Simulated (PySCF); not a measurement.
## Polarisability of `C=C[CH+]CCl`

Species: C₄H₆Cl (charge +1).
Cartesian coordinates in Å at the PBE0-D3(BJ)/def2-SVP level; atoms count from 1:
```xyz
11
C4H6Cl angstrom
C      2.153    0.358    0.401
C      0.910   -0.202    0.373
C     -0.207    0.612    0.114
C     -1.589    0.124    0.044
Cl    -1.844    0.638    1.753
H      2.297    1.437    0.280
H      3.050   -0.256    0.531
H      0.774   -1.280    0.505
H     -0.056    1.690   -0.033
H     -2.264    0.689   -0.611
H     -1.716   -0.961   -0.042
```

Level: wB97X-D/def2-SVPD (PySCF), static field, nuclei fixed, core orbitals frozen in the response. The polarisability tensor in these axes (au):

```
x    97.18  -2.45 -10.18
y    -2.45  47.31   1.62
z   -10.18   1.62  50.60
```

Problem. What are the eigenvalues, a third of the trace, and Δα (Δα² = ½Σ(αi − αj)² over the three pairs)?

Solution. Principal values 46.56, 49.09 and 99.45 au; mean 65.03 au = 9.64 Å³ = 10.72 × 10⁻⁴⁰ C²·m²/J; Δα = 51.67 au (79 % of the mean).

Problem. What depolarisation ratio follows for Rayleigh scattering of linearly polarised light, taking the static tensor?

Solution. ρ = 3Δα²/(45ᾱ² + 4Δα²) = 8010.4/(190307 + 10680.6) = 0.0399.

Problem. Form Σ f/ω² (atomic units) for the 10 lowest TDDFT singlets, given as eV and f, and set it beside the mean polarisability, which is this sum over all singlets: 4.06, 0.0087; 4.48, 0.2913; 5.57, 0.0599; 5.75, 0.1683; 6.29, 0.0081; 6.90, 0.0029; 7.51, 0.0048; 7.65, 0.0128; 8.04, 0.0673; 8.63, 0.0492.

Solution. They add up to 18.00 au, 27.7 % of the 65.03 au; the largest single term is 10.73 au, from the state at 4.48 eV. Terms in order: 0.39, 10.73, 1.43, 3.76, 0.15, 0.05, 0.06, 0.16, 0.77, 0.49 au. Higher excitations give the rest. The strengths listed sum to 0.673.

Problem. Along which axes do the principal values lie, and how far do the nuclei extend along each?

Solution. Largest value along (0.98, -0.05, -0.21), where the nuclei span 5.08 Å; middle along (0.20, 0.49, 0.85), 2.28 Å; least along (-0.06, 0.87, -0.49), 2.89 Å. The strongest response lies along the longest span, while the other two are in reverse order.

Problem. Give the eigenvalues of the traceless quadrupole moment Θ = ½Σq(3rr − r²1), origin at the centre of nuclear charge.

Solution. -9.84, -6.87, 16.71 D·Å. The values depend on the origin, since the species is charged. The electronic extent ⟨r²⟩ about the same centre is 624 bohr², a root-mean-square distance of 1.95 Å for the 46 electrons.

One conformer (not necessarily the lowest) at the PBE0-D3(BJ)/def2-SVP geometry, without solvent, vibrations or thermal averaging.

The run behind these numbers computed excited states and ΔSCF ions as well. The run took 61 s wall on an Arm Neoverse V2 with one thread, on a shared host.
